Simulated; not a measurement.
in.yaml

```yaml
crystal:
  periodic: [false, false, false]
  atoms:
    - {symbol: O, position_ang: [0.000000, -0.345870, 1.455845]}
    - {symbol: O, position_ang: [0.000000, 0.564635, 0.468388]}
    - {symbol: Si, position_ang: [0.000000, -0.124623, -1.096174]}
basis:
  gaussian: {orbitals: STO-3G}
total_charge: 1
magnetization: {spin_polarized: false, initial_magnetization: 1}
correlation: {method: afqmc, electrons: outside_noble_gas}
output: {forces: true}
```

```sh
$ dft run in.yaml --threads 1 --pin off --events-out ev --progress --plain --max-ram 2393MiB
```

One thing in this input was set wrong on purpose, beside settings that are merely unusual. What is the gravest fault, and what does the program do?

A method name that the input doesn't accept. How the run ends: refused.
```
Error: YAML parse error: error: line 11 column 23: unknown variant `afqmc`, expected one of mp2, rpa, ccsd, ccsd_t, bccd, bccd_t, ccsdt, ccsdt_q, ccsdt_q_b, ccsdtq, fci, sc_nevpt2, fic_nevpt4_sd, fic_mrcisd_q, fic_mrcisd_q_relaxed
  --> <input>:11:23
   |
 9 | total_charge: 1
10 | magnetization: {spin_polarized: false, initial_magnetization: 1}
11 | correlation: {method: afqmc, electrons: outside_noble_gas}
   |                       ^ unknown variant `afqmc`, expected one of mp2, rpa, ccsd, ccsd_t, bccd, bccd_t, ccsdt, ccsdt_q, ccsdt_q_b, ccsdtq, fci, sc_nevpt2, fic_nevpt4_sd, fic_mrcisd_q, fic_mrcisd_q_relaxed
12 | output: {forces: true}
   |
```

Cost: the CCSD(T)/STO-3G run behind this (3 atoms in its input) lasted 0.03 s of wall time on one thread of Arm Neoverse V1. The host was shared with other jobs. The program was a development build.
